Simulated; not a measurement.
`OC(O)=CF` + H₂ → `O/C=C\F` + H₂O at 298.15 K and 1 bar (hydrogenolysis of a C–O bond).

Calculated with an electronic-structure code (gas phase, PBE0-D4/def2-TZVP geometries, no zero-point term in ΔE). CCSD(T)/CBS is the MP2 limit (def2-TZVPP, def2-QZVPP) plus CCSD(T) − MP2 in def2-TZVPP, frozen cores. This one scheme is used for every species. One conformer a species, not always the lowest.

| species | CCSD(T)/CBS energy (Eh) | H − E (kJ/mol) | S (J/(mol·K)) |
| --- | --- | --- | --- |
| `OC(O)=CF` | -328.00488 | 158.3 | 304.9 |
| H₂ | -1.17544 | 35.1 | 130.4 |
| `O/C=C\F` | -252.83247 | 144.2 | 277.2 |
| H₂O | -76.37941 | 66.4 | 188.7 |

H − E and S are ideal-gas, rigid-rotor, harmonic terms from PBE0-D4/def2-TZVP, for one conformer and one mirror image of each species. For small species the MP2-based limit differs from directly extrapolated CCSD(T) by up to some mEh (0.8 for H₂); such offsets cancel only in part. 1 Eh = 2625.50 kJ/mol, R = 8.31446 J/(mol·K).

Task: By hand: ΔE, ΔH, ΔS and ΔG.

Result: ΔE = (-252.83247) + (-76.37941) − (-328.00488) − (-1.17544) = -0.03156 Eh = -82.9 kJ/mol. Δ(H − E) = 144.2 + 66.4 − 158.3 − 35.1 = 17.2, so ΔH = -65.7 kJ/mol. ΔS = 277.2 + 188.7 − 304.9 − 130.4 = 30.6 J/(mol·K). ΔG = -65.7 − 298.15 × (30.6)/1000 = -74.8 kJ/mol.

Task: By hand: the equilibrium constant, and the temperature at which ΔG would vanish if ΔH and ΔS stayed fixed.

Result: log₁₀ K = −ΔG/(RT ln 10) = 13.1. ΔH and −TΔS have one sign here, so there is no such temperature.

ΔH outweighs TΔS. A doubt of 5 kJ/mol in ΔE shifts log₁₀ K by 0.9 here. Other conformers and mirror images would add mixing entropy, several J/(mol·K) or more a flexible species. These are equilibria of isolated gas molecules and say nothing of rates. Largest T1 diagnostic: 0.013 (customary marks: 0.02 for closed shells, 0.045 for open ones).

Wall times of runs on species here (2 to 8 atoms): CCSD(T)/def2-QZVPP single point (2 runs), 0.15 to 1.4 s each; PBE0-D4/def2-TZVPP single point (4 runs), 0.05 to 1.9 s each; PBE0-D4/def2-TZVP relaxation (4 runs), 0.15 to 32 s each; MP2/def2-QZVPP single point (2 runs), 12 s each; CCSD(T)/def2-TZVPP single point (4 runs), 0.1 to 53 s each; PBE0-D4/def2-TZVP vibrational analysis (4 runs), 0.15 to 64 s each. They ran on 2 threads of Arm Neoverse V1 or Intel Xeon Platinum 8581C (where recorded). Some hosts were shared with other jobs. The program was a development build.
